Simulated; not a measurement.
Program: an electronic-structure code.

Input:

```yaml
crystal:
  periodic: [false, false, false]
  atoms:
    - { symbol: B, position_ang: [-0.113542, -0.067577, 0.354044] }
    - { symbol: H, position_ang: [0.587474, 0.773578, 0.885784] }
    - { symbol: H, position_ang: [0.59013, -0.712901, -0.445649] }
    - { symbol: H, position_ang: [-1.182405, 0.209187, -0.156676] }
    - { symbol: Si, position_ang: [0.19621, -2.188066, 0.784714] }
    - { symbol: H, position_ang: [-0.417931, -2.871147, -0.398144] }
    - { symbol: H, position_ang: [1.681493, -2.351921, 0.88899] }
    - { symbol: H, position_ang: [-0.403846, -2.829295, 2.016266] }
    - { symbol: H, position_ang: [-0.461883, -0.751658, 1.400471] }
magnetization:
  spin_polarized: true
  initial_magnetization: 1
basis:
  gaussian: { orbitals: def2-SVP }
hamiltonian:
  xc: revpbe
  dispersion: d4
neb:
  order_check: false
  images: 5
  f_tol: 0.05
  max_iterations: 8
  spring: { min: 2.0, max: 10.0 }
  final_atoms:
    - { symbol: B, position_ang: [0.00400009, -0.06734476, 0.30045868] }
    - { symbol: H, position_ang: [-0.08384706, 0.79777058, 1.15293575] }
    - { symbol: H, position_ang: [0.38036952, 0.1754465, -0.8305602] }
    - { symbol: H, position_ang: [-1.06678845, -0.70409877, 0.28427006] }
    - { symbol: Si, position_ang: [0.08496647, -2.18728605, 0.8292908] }
    - { symbol: H, position_ang: [-0.36823144, -2.86544736, -0.42656425] }
    - { symbol: H, position_ang: [1.39217585, -2.83775984, 1.22315452] }
    - { symbol: H, position_ang: [-0.85066844, -2.35157686, 1.98722284] }
    - { symbol: H, position_ang: [0.98372346, -0.74950344, 0.8095918] }
  initial_path:
    images:
      - { positions_ang: [[-0.113542, -0.067577, 0.354044], [0.587474, 0.773578, 0.885784], [0.59013, -0.712901, -0.445649], [-1.182405, 0.209187, -0.156676], [0.19621, -2.188066, 0.784714], [-0.417931, -2.871147, -0.398144], [1.681493, -2.351921, 0.88899], [-0.403846, -2.829295, 2.016266], [-0.461883, -0.751658, 1.400471]] }
      - { positions_ang: [[-0.09958271, -0.04833745, 0.23300481], [0.38846038, 0.5182896, 1.10038054], [0.70448105, -0.46724841, -0.51227867], [-1.16310188, 0.12034094, -0.2916386], [0.17612899, -2.16849284, 0.76210095], [-0.49689646, -2.91916302, -0.30962161], [1.63413588, -2.41067678, 0.81312182], [-0.3830817, -2.62689796, 2.04197646], [-0.28484357, -0.78761408, 1.49275431]] }
      - { positions_ang: [[-0.08562341, -0.0290979, 0.11196561], [0.18944677, 0.26300119, 1.31497708], [0.81883211, -0.22159582, -0.57890833], [-1.14379876, 0.03149488, -0.4266012], [0.15604799, -2.14891968, 0.7394879], [-0.57586192, -2.96717904, -0.22109923], [1.58677876, -2.46943255, 0.73725364], [-0.36231739, -2.42450093, 2.06768693], [-0.10780414, -0.82357016, 1.58503762]] }
      - { positions_ang: [[-0.07166412, -0.00985835, -0.00907358], [-0.00956685, 0.00771279, 1.52957361], [0.93318316, 0.02405677, -0.645538], [-1.12449565, -0.05735118, -0.56156381], [0.13596698, -2.12934652, 0.71687485], [-0.65482738, -3.01519506, -0.13257684], [1.53942165, -2.52818833, 0.66138546], [-0.34155309, -2.22210389, 2.09339739], [0.0692353, -0.85952624, 1.67732092]] }
      - { positions_ang: [[-0.04644271, -0.02902049, 0.09410384], [-0.03432692, 0.27106539, 1.40402766], [0.74891195, 0.07452001, -0.70721207], [-1.10525991, -0.27293371, -0.27961919], [0.11896681, -2.14865969, 0.75434683], [-0.5592954, -2.96527916, -0.23057265], [1.49033971, -2.63137883, 0.84864181], [-0.51125821, -2.26526155, 2.05800587], [0.37406468, -0.82285197, 1.38807788]] }
      - { positions_ang: [[-0.02122131, -0.04818263, 0.19728126], [-0.05908699, 0.53441798, 1.2784817], [0.56464073, 0.12498325, -0.76888613], [-1.08602418, -0.48851624, 0.00232544], [0.10196664, -2.16797287, 0.79181881], [-0.46376342, -2.91536326, -0.32856845], [1.44125778, -2.73456933, 1.03589817], [-0.68096333, -2.3084192, 2.02261436], [0.67889407, -0.78617771, 1.09883484]] }
      - { positions_ang: [[0.00400009, -0.06734476, 0.30045868], [-0.08384706, 0.79777058, 1.15293575], [0.38036952, 0.1754465, -0.8305602], [-1.06678845, -0.70409877, 0.28427006], [0.08496647, -2.18728605, 0.8292908], [-0.36823144, -2.86544736, -0.42656425], [1.39217585, -2.83775984, 1.22315452], [-0.85066844, -2.35157686, 1.98722284], [0.98372346, -0.74950344, 0.8095918]] }
```

Launched with:

```bash
$ dft run input.yaml --threads 1 --pin off --max-ram 2048MiB --backend cpu --events-out ev --progress --plain --runs-dir out
```

**Question.** What does the program answer?

**Answer.** The program refused the input.

```
Error: a molecule whose nuclei and cores have a total charge of 26 cannot have a net charge of 0 together with 1 unpaired electrons
```

The revPBE-D4/def2-SVP path search behind this (9 atoms in its input) lasted 0.03 s of wall time on one thread of Intel Xeon Platinum 8581C (Emerald Rapids), with a peak memory of 0.051 GiB. The host was shared, and the program was a development build.
